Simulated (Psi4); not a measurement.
**A workflow on [OF2]+ (SMILES F[O+]F)**

Aim: a structure relaxation (UM06-2X/def2-SVP), then the harmonic vibrations, then the energy (UMP2/def2-TZVPP) of [OF2]+. 

Program for the calculation: Psi4 1.11.

**1. Starting point**

[OF2]+ has 3 atoms, charge +1, and is taken as a doublet. As SMILES, `F[O+]F`. All atoms were displaced at random from a relaxed shape. The run starts from this shape.

Bond lengths: F1–O2 1.250 Å, O2–F3 1.438 Å. Angles: F1–O2–F3 107.1°.

**2. A geometry optimisation at UM06-2X/def2-SVP (density fitting) (run 1)**

Contents of calc.py:

```python
import psi4

psi4.set_memory(1600000000)
psi4.set_num_threads(1)
psi4.set_output_file('output.dat', False)

geom = psi4.geometry("""
1 2
F      0.990664    -0.302589     0.362217
O      0.075932     0.503122     0.083280
F     -0.953073    -0.241230    -0.590659
""")

psi4.set_options({
    'basis': 'def2-SVP',
    'reference': 'uks',
    'geom_maxiter': 60,
})

E = psi4.optimize('m06-2x')
print(f'm06-2x energy: {E:.10f} Eh')
print(geom.to_string(dtype='xyz', units='Angstrom'))
for k, v in sorted(psi4.core.scalar_variables().items()):
    print(f'{k:45s} {v:18.10f}')
```

The run is started by

```bash
$ python calc.py
```

output.dat:

```text
Psi4 1.11 release

gradient() will perform analytic gradient computation.

   => Loading Basis Set <=

    Name: DEF2-SVP
    Role: ORBITAL
    Keyword: BASIS

         ---------------------------------------------------------
                                   SCF
                              UKS Reference
                        1 Threads,   1525 MiB Core
         ---------------------------------------------------------

  ==> Geometry <==

    Molecular point group: cs
    Full point group: Cs

    Geometry (in Angstrom), charge = 1, multiplicity = 2:

       Center              X                  Y                   Z               Mass
    ------------   -----------------  -----------------  -----------------  -----------------
         F            1.041149719271    -0.265201656942     0.000000000000    18.998403162730
         O            0.097878049558     0.555742466876     0.000000000000    15.994914619570
         F           -1.123554068331    -0.202682576908     0.000000000000    18.998403162730

  Running in cs symmetry.

  Rotational constants: A =      2.38891  B =      0.37687  C =      0.32552 [cm^-1]
  Rotational constants: A =  71617.78932  B =  11298.30543  C =   9758.77676 [MHz]
  Nuclear repulsion =   76.761973389670317

  Charge       = 1
  Multiplicity = 2
  Electrons    = 25
  Nalpha       = 13
  Nbeta        = 12

  ==> Algorithm <==

  SCF Algorithm Type is DF.
  DIIS enabled.
  MOM disabled.
  Fractional occupation disabled.
  Guess Type is SAD.
  Energy threshold   = 1.00e-08
  Density threshold  = 1.00e-08
  Integral threshold = 1.00e-12

  ==> Primary Basis <==

  Basis Set: DEF2-SVP
    Blend: DEF2-SVP
    Number of shells: 18
    Number of basis functions: 42
    Number of Cartesian functions: 45
    Spherical Harmonics?: true
    Max angular momentum: 2

  ==> DFT Potential <==

   => LibXC <=

    Version 7.1.2

   => Composite Functional: M06-2X <=

    Deriv               =              1
    GGA                 =           TRUE
    Meta                =           TRUE

    Exchange Hybrid     =           TRUE
    MP2 Hybrid          =          FALSE

   => Exchange Functionals <=

    1.0000   XC_HYB_MGGA_X_M06_2X

   => Exact (HF) Exchange <=

    0.5400               HF

   => Correlation Functionals <=

    1.0000   XC_MGGA_C_M06_2X

   => LibXC Density Thresholds  <==

    XC_MGGA_C_M06_2X:  1.00E-12
    XC_HYB_MGGA_X_M06_2X:  1.00E-15

   => Molecular Quadrature <=

    Radial Scheme          =       TREUTLER
    Pruning Scheme         =           NONE
    Nuclear Scheme         =       TREUTLER

    Blocking Scheme        =         OCTREE
    BS radius alpha        =              1
    Pruning alpha          =              1
    Radial Points          =             75
    Spherical Points       =            302
    Total Points           =          63538
    Total Blocks           =            544
    Max Points             =            254
    Max Functions          =             41
    Weights Tolerance      =       1.00E-15

   => Loading Basis Set <=

    Name: (DEF2-SVP AUX)
    Role: JKFIT
    Keyword: DF_BASIS_SCF

  ==> Integral Setup <==

  DFHelper Memory: AOs need 0.004 GiB; user supplied 0.940 GiB.
  SCF_SUBTYPE=INCORE selected. In-core MEM_DF algorithm will be used.
  Using in-core AOs.

  ==> MemDFJK: Density-Fitted J/K Matrices <==

    J tasked:                   Yes
    K tasked:                   Yes
    wK tasked:                   No
    Memory [MiB]:               963
    Algorithm:                 Core
    Schwarz Cutoff:           1E-12
    Mask sparsity (%):       0.2268
    Fitting Condition:        1E-10

   => Auxiliary Basis Set <=

  Basis Set: (DEF2-SVP AUX)
    Blend: DEF2-UNIVERSAL-JKFIT
    Number of shells: 75
    Number of basis functions: 231
    Number of Cartesian functions: 279
    Spherical Harmonics?: true
    Max angular momentum: 4

  Cached 100.0% of DFT collocation blocks in 0.177 [GiB].

  Minimum eigenvalue in the overlap matrix is 1.8893592131E-02.
  Reciprocal condition number of the overlap matrix is 6.0706675250E-03.
    Using symmetric orthogonalization.

  ==> Pre-Iterations <==

  SCF Guess: Superposition of Atomic Densities via on-the-fly atomic UHF (no occupation information).

   -------------------------
    Irrep   Nso     Nmo
   -------------------------
     A'        30      30
     A"        12      12
   -------------------------
    Total      42      42
   -------------------------

  ==> Iterations <==

                           Total Energy        Delta E     RMS |[F,P]|

[... 6 lines left out ...]
   @DF-UKS iter   6:  -273.82871769222044   -7.30647e-04   2.71207e-04 ADIIS/DIIS
[... 6 lines left out ...]
   @DF-UKS iter  13:  -273.82918236751112   -4.77094e-08   1.32524e-06 DIIS
[... 6 lines left out ...]
  Energy and wave function converged.
[... 55 lines left out ...]
  @DF-UKS Final Energy:  -273.82918237186971
[... 9 lines left out ...]
    Total Energy =                       -273.8291823718697060
[... 144 lines left out ...]
	   Step    Total Energy     Delta E     Max Force     RMS Force      Max Disp      RMS Disp   ~
[... 133 lines left out ...]
   @DF-UKS iter   3:  -273.83796326873068   -1.28536e-03   5.23142e-04 ADIIS/DIIS
[... 6 lines left out ...]
   @DF-UKS iter  10:  -273.83815978711607   -5.34806e-09   5.73989e-07 DIIS
[... 14 lines left out ...]
   @Spin Contamination Metric:   5.246129751E-03
[... 16 lines left out ...]
    Nuclear Repulsion Energy =             79.2017581990441784
[... 29 lines left out ...]
 Dipole X            :          0.1009866            0.0509720            0.1519586
[... 91 lines left out ...]
	  Convergence Criteria     1.00e-06 *    3.00e-04 *             o    1.20e-03 *             o
[... 89 lines left out ...]
   @DF-UKS iter   4:  -273.83873301705398   -2.57583e-04   1.84256e-04 ADIIS/DIIS
[... 6 lines left out ...]
   @DF-UKS iter  11:  -273.83880628825580   -8.89486e-10   2.12063e-07 DIIS
[... 14 lines left out ...]
   @S^2 Observed:                7.542093997E-01
[... 16 lines left out ...]
    Two-Electron Energy =                 189.7601928423490563
[... 29 lines left out ...]
 Dipole Z            :          0.0000000            0.0000000            0.0000000
[... 173 lines left out ...]
                           Total Energy        Delta E     RMS |[F,P]|
[... 7 lines left out ...]
   @DF-UKS iter   6:  -273.84049280235166   -1.11055e-05   4.16417e-05 DIIS
[... 6 lines left out ...]
   @DF-UKS iter  13:  -273.84049759227389   -3.92220e-12   1.06157e-08 DIIS
[... 14 lines left out ...]
   @S   Observed:                5.000000000E-01
[... 16 lines left out ...]
    Empirical Dispersion Energy =           0.0000000000000000
[... 108 lines left out ...]
	                                 ==> Convergence Check <==
[... 95 lines left out ...]
   @DF-UKS iter   1:  -273.84005908508311    3.18302e-02   1.29837e-03 ADIIS/DIIS
[... 6 lines left out ...]
   @DF-UKS iter   8:  -273.84069778821561   -1.43206e-07   2.06314e-06 DIIS
[... 6 lines left out ...]
  Energy and wave function converged.
[... 21 lines left out ...]
  @DF-UKS Final Energy:  -273.84069779712496
[... 9 lines left out ...]
    Total Energy =                       -273.8406977971249034
[... 113 lines left out ...]
	   Step    Total Energy     Delta E     Max Force     RMS Force      Max Disp      RMS Disp
[... 90 lines left out ...]
   @DF-UKS iter   3:  -273.84090144030642   -3.05981e-04   2.36284e-04 ADIIS/DIIS
[... 6 lines left out ...]
   @DF-UKS iter  10:  -273.84092865168975   -4.33204e-10   1.68132e-07 DIIS
[... 14 lines left out ...]
   @S^2 Observed:                7.546719583E-01
[... 16 lines left out ...]
    Two-Electron Energy =                 188.2727463151875895
[... 29 lines left out ...]
 Dipole Z            :          0.0000000            0.0000000            0.0000000
[... 173 lines left out ...]
                           Total Energy        Delta E     RMS |[F,P]|
[... 7 lines left out ...]
   @DF-UKS iter   6:  -273.84102068712139   -3.16354e-07   1.00315e-05 DIIS
[... 6 lines left out ...]
  Energy and wave function converged.
[... 21 lines left out ...]
  @DF-UKS Final Energy:  -273.84102088391484
[... 9 lines left out ...]
    Total Energy =                       -273.8410208839148368
[... 113 lines left out ...]
	   Step    Total Energy     Delta E     Max Force     RMS Force      Max Disp      RMS Disp
[... 90 lines left out ...]
   @DF-UKS iter   3:  -273.84102795760032   -3.47059e-06   1.84486e-05 DIIS
[... 6 lines left out ...]
   @DF-UKS iter  10:  -273.84102816065462   -4.54747e-13   8.92262e-09 DIIS
[... 15 lines left out ...]
    Final Occupation by Irrep:
[... 15 lines left out ...]
    VV10 Nonlocal Energy =                  0.0000000000000000
[... 109 lines left out ...]
	Measures of convergence in internal coordinates in au.
[... 94 lines left out ...]
   @DF-UKS iter   2:  -273.84102905400317    2.01175e-09   2.08870e-05 DIIS
[... 6 lines left out ...]
   @DF-UKS iter   9:  -273.84102921156096   -4.83169e-12   1.01421e-08 DIIS
[... 14 lines left out ...]
   @S   Observed:                5.000000000E-01
[... 12 lines left out ...]
    Alpha Virtual:

      11Ap    -0.351017    12Ap    -0.306563    13Ap     0.470232
       4App    0.504506    14Ap     0.532023    15Ap     0.561590
      16Ap     0.762713    17Ap     0.845085     5App    0.847954
[... 6 lines of this table left out ...]
      29Ap     3.648502    30Ap     3.840579

    Beta Occupied:

       1Ap   -25.766030     2Ap   -25.765916     3Ap   -20.346013
       4Ap    -1.978017     5Ap    -1.798958     6Ap    -1.412485
       7Ap    -1.144785     8Ap    -1.109706     1App   -1.059600
       9Ap    -0.944806    10Ap    -0.924329     2App   -0.918698

    Beta Virtual:

       3App   -0.555983    11Ap    -0.326806    12Ap    -0.282472
      13Ap     0.482396    14Ap     0.537551     4App    0.565074
      15Ap     0.569678    16Ap     0.765231    17Ap     0.847464
[... 6 lines of this table left out ...]
      28Ap     3.278031    29Ap     3.662166    30Ap     3.846765

    Final Occupation by Irrep:
             Ap   App
    DOCC [    10,    2 ]
    SOCC [     0,    1 ]
    NA   [    10,    3 ]
    NB   [    10,    2 ]

  @DF-UKS Final Energy:  -273.84102921156114

   => Energetics <=

    Nuclear Repulsion Energy =             79.8695622400152274
    One-Electron Energy =                -528.4119419745950381
    Two-Electron Energy =                 188.5268067687011637
    DFT Exchange-Correlation Energy =     -13.8254562456825010
    Empirical Dispersion Energy =           0.0000000000000000
    VV10 Nonlocal Energy =                  0.0000000000000000
    Total Energy =                       -273.8410292115611355

  UHF NO Occupations:
  HONO-2 :   10 Ap 1.9995549
  HONO-1 :    2App 1.9990980
  HONO-0 :    3App 1.0000000
  LUNO+0 :    4App 0.0009020
  LUNO+1 :   11 Ap 0.0004451
  LUNO+2 :   12 Ap 0.0004335
  LUNO+3 :    5App 0.0003542

Computation Completed

Properties will be evaluated at   0.000000,   0.000000,   0.000000 [a0]

Properties computed using the SCF density matrix

 Multipole Moments:

 ------------------------------------------------------------------------------------
     Multipole            Electronic (a.u.)      Nuclear  (a.u.)        Total (a.u.)
 ------------------------------------------------------------------------------------

 L = 1.  Multiply by 2.5417464519 to convert [e a0] to [Debye]
 Dipole X            :         -0.0101349            0.0218138            0.0116788
 Dipole Y            :         -0.1971829            0.4254669            0.2282840
 Dipole Z            :          0.0000000            0.0000000            0.0000000
 Magnitude           :                                                    0.2285826

 ------------------------------------------------------------------------------------

	total time  =          3 seconds =       0.05 minutes

         ------------------------------------------------------------
                                   SCF GRAD
         ------------------------------------------------------------

  ==> Geometry <==

    Molecular point group: cs
    Full point group: Cs

    Geometry (in Angstrom), charge = 1, multiplicity = 2:

       Center              X                  Y                   Z               Mass
    ------------   -----------------  -----------------  -----------------  -----------------
         F            1.026445367043    -0.277382659844     0.000000000000    18.998403162730
         O            0.027300534054     0.532484060721     0.000000000000    15.994914619570
         F           -1.049429915140    -0.170920127214     0.000000000000    18.998403162730

  Nuclear repulsion =   79.869562240015242

   => Molecular Quadrature <=

    Radial Scheme          =       TREUTLER
    Pruning Scheme         =           NONE
    Nuclear Scheme         =       TREUTLER

    Blocking Scheme        =         OCTREE
    BS radius alpha        =              1
    Pruning alpha          =              1
    Radial Points          =             75
    Spherical Points       =            302
    Total Points           =          63474
    Total Blocks           =            539
    Max Points             =            256
    Max Functions          =             41
    Weights Tolerance      =       1.00E-15

  -Total Gradient:
     Atom            X                  Y                   Z
    ------   -----------------  -----------------  -----------------
       1       -0.000011022901    -0.000088204745     0.000000000000
       2       -0.000009870327    -0.000009241764     0.000000000000
       3        0.000011836317    -0.000082511405     0.000000000000

	total time  =          0 seconds =       0.00 minutes

    			-----------------------------------------

    			 OPTKING 3.0: for geometry optimizations

    			        with contributions from

    			-----------------------------------------

	                            ===> Fragment 1 <==

	 Z (Atomic Numbers)          Masses                          Geom
	       9.000000            18.998403          1.93970063 -0.52417726  0.00000000
	       8.000000            15.994915          0.05159053  1.00624904  0.00000000
	       9.000000            18.998403         -1.98313513 -0.32299223  0.00000000

	 - Coordinate -           - BOHR/RAD -       - ANG/DEG -
	 R(1,2)           =         2.430466           1.286147
	 R(2,3)           =         2.430430           1.286128
	 B(1,2,3)         =         1.881770         107.817465

	        --- Internal Coordinate Step in ANG or DEG, aJ/ANG or AJ/DEG ---
	-------------------------------------------------------------------------------
	           Coordinate      Previous         Force          Change          New
	           ----------      --------        ------          ------        ------
	               R(1,2)       1.28615       -0.00010       -0.00002       1.28613
	               R(2,3)       1.28613        0.00000       -0.00000       1.28613
	             B(1,2,3)     107.81747        0.00000        0.00839     107.82585
	-------------------------------------------------------------------------------

	                                 ==> Convergence Check <==

	Measures of convergence in internal coordinates in au.

	Criteria marked as inactive (o), active & met (*), and active & unmet ( ).

	----------------------------------------------------------------------------------------------
	   Step    Total Energy     Delta E     Max Force     RMS Force      Max Disp      RMS Disp
	----------------------------------------------------------------------------------------------
	  Convergence Criteria     1.00e-06 *    3.00e-04 *             o    1.20e-03 *             o
	----------------------------------------------------------------------------------------------
	     9    -273.84102921   -1.05e-06      6.56e-05 *    3.84e-05 o    1.46e-04 *    8.78e-05 o  ~
	----------------------------------------------------------------------------------------------

Next Geometry in Ang
	Fragment 1 (Ang)

	    F   1.0264890966  -0.2773547362   0.0000000000
	    O   0.0273040784   0.5324282171   0.0000000000
	    F  -1.0494771891  -0.1708922073   0.0000000000

    Final optimized geometry and variables:
    Molecular point group: cs
    Full point group: Cs

    Geometry (in Angstrom), charge = 1, multiplicity = 2:

    F            1.026445367043    -0.277382659844     0.000000000000
    O            0.027300534054     0.532484060721     0.000000000000
    F           -1.049429915140    -0.170920127214     0.000000000000

[set-up sections that repeat, and orbital energies of the middle runs, are left out above]
```

Standard output:

```text
Optimizer: Optimization complete!
m06-2x energy: -273.8410292116 Eh
3
1 2 F2O
F                     1.026445367043    -0.277382659844     0.000000000000
O                     0.027300534054     0.532484060721     0.000000000000
F                    -1.049429915140    -0.170920127214     0.000000000000

CURRENT ENERGY                                   -273.8410292116
CURRENT REFERENCE ENERGY                         -273.8410292116
DD SOLVATION ENERGY                                 0.0000000000
DFT FUNCTIONAL TOTAL ENERGY                      -273.8410292116
DFT TOTAL ENERGY                                 -273.8410292116
DFT VV10 ENERGY                                     0.0000000000
DFT XC ENERGY                                     -13.8254562457
GRID ELECTRONS ALPHA                               12.9999931731
GRID ELECTRONS BETA                                11.9999947415
GRID ELECTRONS TOTAL                               24.9999879146
NUCLEAR REPULSION ENERGY                           79.8695622400
ONE-ELECTRON ENERGY                              -528.4119419746
OPTIMIZATION ITERATIONS                             9.0000000000
PCM POLARIZATION ENERGY                             0.0000000000
PE ENERGY                                           0.0000000000
SCF ITERATION ENERGY                             -273.8410292116
SCF ITERATIONS                                     10.0000000000
SCF TOTAL ENERGY                                 -273.8410292116
TWO-ELECTRON ENERGY                               188.5268067687
XC GRID RADIAL POINTS                              75.0000000000
XC GRID SPHERICAL POINTS                          302.0000000000
XC GRID TOTAL POINTS                            63474.0000000000
```

It took 33 s on 1 thread of AMD EPYC 9R45 (Zen 5), shared host; peak memory 0.41 GiB.

Step by step:

```
step  energy from the first frame kept (eV)  largest force (eV/Å)
   0                                 0.0000                3.5396
   1                                -0.2443                2.3208
   2                                -0.2619                2.5292
   3                                -0.3079                1.0646
   4                                -0.3134                0.9023
   5                                -0.3196                0.4790
   6                                -0.3221                0.1225
   7                                -0.3223                0.0252
   8                                -0.3224                0.0046
```

After the run. Bond lengths: F1–O2 1.286 Å, O2–F3 1.286 Å. Angles: F1–O2–F3 107.8°.

(Continued in part 2 of 2.)
